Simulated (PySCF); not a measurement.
Gas-phase reaction: 4 CHF ⇌ C2HF3 + CH2CHF

Method: PySCF energies (xtb for GFN2) plus ideal-gas RRHO corrections (1 bar). † marks an energy on the PBE0/def2-TZVP geometry and frequencies; other levels use their own. MP2 and CCSD(T) freeze the core. All species are closed-shell singlets. B3LYP is the form with VWN-RPA correlation. CHF: computed as isolated molecules; such fragments, hydroxides, amides, oligomers or adducts are transient or little studied in the gas. MP2 isn't extrapolated to the basis-set limit; its ΔH°(298 K) is -1311.2 kJ in def2-SVP and -1298.4 kJ in def2-TZVPP. CCSD(T) isn't extrapolated to the basis-set limit; its ΔH°(298 K) is -1220.9 kJ in def2-SVP and -1205.9 kJ in def2-TZVPP. The harmonic model lacks anharmonicity and excited electronic states, which grow with temperature; levels with a mode under 35 cm⁻¹ are left out.

```csv
level,"ΔE electronic, kJ","ΔH°(298 K), kJ","ΔS°(298 K), J/K","ΔG°(1400 K), kJ"
B3LYP/def2-TZVP†,-1275,-1227,-349,-742
BLYP/def2-TZVP†,-1244,-1196,-349,-710
CCSD(T)/def2-SVP†,-1270,-1221,-349,-736
GFN2-xTB,-1423,-1380,-343,-907
HF/def2-TZVP†,-1131,-1082,-349,-597
MP2/def2-SVP†,-1360,-1311,-349,-826
MP2/def2-TZVPP†,-1347,-1298,-349,-813
PBE/def2-SVP,-1381,-1334,-347,-853
PBE0/def2-SVP†,-1388,-1340,-349,-854
ωB97X-V/def2-TZVP†,-1281,-1232,-349,-747
```
ΔH° is lowest at GFN2-xTB and highest at HF/def2-TZVP†. No reference value is set beside these.
